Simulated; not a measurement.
**HAl–N–B⁺, quartet in cc-pVDZ: errors against UCCSDT(Q)**

Geometry: that of the HAl–N–B, triplet, kept fixed. The doublet lies 3.2 eV lower here.

```xyz
4

Al    0.0000   -0.1127    1.0690
B     0.0000    0.0269   -1.9502
N     0.0000    0.1089   -0.6954
H     0.0000    1.2151    1.9670
```

Basis cc-pVDZ. Only valence electrons are correlated (noble-gas cores frozen), which leaves 11 electrons in 44 orbitals. Prefix R: restricted or restricted open-shell reference; prefix U: unrestricted.

Full CI isn't at hand for all of this; UCCSDT(Q) serves as the reference, and is uncertain by about the last step of the cluster series. The frozen core follows each run's orbitals, which can shift R against U totals by a few meV.

For open shells CISD is restricted-active-space CI with the open shells as a complete middle space.

The UHF ⟨S²⟩ is 3.762, the T1 diagnostic (RCCSD) is 0.0366 and the largest doubles amplitude (RCCSD) is 0.049. The T1 diagnostic (UCCSD) is 0.0329.

```json
{"level": "UHF", "E − E(RHF) (eV)": "-0.1155"}
{"level": "RMP2", "E − E(RHF) (eV)": "-5.4066"}
{"level": "UMP2", "E − E(RHF) (eV)": "-5.4092"}
{"level": "RCCSD", "E − E(RHF) (eV)": "-6.2014"}
{"level": "UCCSD", "E − E(RHF) (eV)": "-6.2049"}
{"level": "RCCSD(T)", "E − E(RHF) (eV)": "-6.3947"}
{"level": "UCCSD(T)", "E − E(RHF) (eV)": "-6.3961"}
```

Q: Estimate how far UCCSDT(Q) in cc-pVDZ lies from RCCSD(T). The table doesn't fix it; the size of (T) and the diagnostics are the guide.

A: UCCSDT(Q) in cc-pVDZ lies 6.2 kJ/mol below RCCSD(T), which is 33 % of the (T) step (-18.7 kJ/mol). T1 is raised, and the rest is a large part of (T). The miss exceeds 1 kcal/mol.

The other levels:

```tsv
level	E − E(UCCSDT(Q)) (kJ/mol)	share of correlation (%)	wall time
CISD	64.8	89.60	20 s
BCCD(T)	6.1	99.02	31 s
RCCSDT	1.7	99.72	–
UCCSDT	1.6	99.74	–
RCCSDT(Q)	0.4	99.94	2.2 min
```

The correlation energy at UCCSDT(Q), counted from RHF, is -6.459 eV. That run took 1.9 min on 1 thread of AMD EPYC, shared host.

Times hold each run's SCF and search for its determinant on a shared host, so for small cases they say little of a method's own cost; they ran on 1 thread of AMD EPYC.
